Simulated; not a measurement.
## Relaxing Zn3Pd

These are results of DFT PBE, scalar-relativistic, plane waves, PAW, not measurements. Cutoff 420 eV, Γ-centred k mesh, Gaussian smearing, no spin polarisation in the final step.

The start puts Zn3Pd on the A15 structure type (Pm-3n, No. 223), with Pd in place of Si, Zn in place of Cr, at a guessed volume.

```
Zn Pd
1.0
     4.84109    0.00000    0.00000
     0.00000    4.84109    0.00000
     0.00000    0.00000    4.84109
Zn Pd
6 2
Cartesian
  0.0000 2.4205 1.2103
  0.0000 2.4205 3.6308
  1.2103 0.0000 2.4205
  3.6308 0.0000 2.4205
  2.4205 3.6308 0.0000
  2.4205 1.2103 0.0000
  0.0000 0.0000 0.0000
  2.4205 2.4205 2.4205
```

Cell and atoms relax at zero pressure; the relaxation can't lower the symmetry of the start. After a coarse first stage the cell is made exact in the group found at 0.06 Å.

Formation energies are uncorrected and refer to the elements' standard structures at the same level.

Problem. Describe the relaxed structure.

Solution. It keeps Pm-3n (No. 223). The result has the A15 structure. Conventional cell: a = 4.918 Å. Around Zn lie 2 Zn at 2.46 Å, 4 Pd at 2.75 Å and 8 Zn at 3.01 Å; Pd has 12 Zn at 2.75 Å.

```xyz
8
Lattice="4.9184 0.0000 0.0000 0.0000 4.9184 0.0000 0.0000 0.0000 4.9184" Properties=species:S:1:pos:R:3 pbc="T T T"
Zn    0.0000    2.4592    1.2296
Zn    0.0000    2.4592    3.6888
Zn    1.2296    0.0000    2.4592
Zn    3.6888    0.0000    2.4592
Zn    2.4592    3.6888    0.0000
Zn    2.4592    1.2296    0.0000
Pd    0.0000    0.0000    0.0000
Pd    2.4592    2.4592    2.4592
```

Problem. What are its volume, energy, density and gap?

Solution. The volume per atom is 14.87 Å³, the density is 8.45 g/cm³ and the energy over the elements is -0.25 eV/atom. The gap on the 8×8×8 mesh is 0 eV (a metal).

The final run used a 8×8×8 mesh on its 8-atom cell and 0.10 eV smearing. For metals, differences of a few meV/atom aren't resolved. Symmetry constrained the relaxation, so the result can be a saddle point. The steps took roughly 50 core-seconds in all.

Cost: 3 runs of about 0.77 core-minutes in all, on Intel Xeon 6975P-C (Granite Rapids) (shared hosts).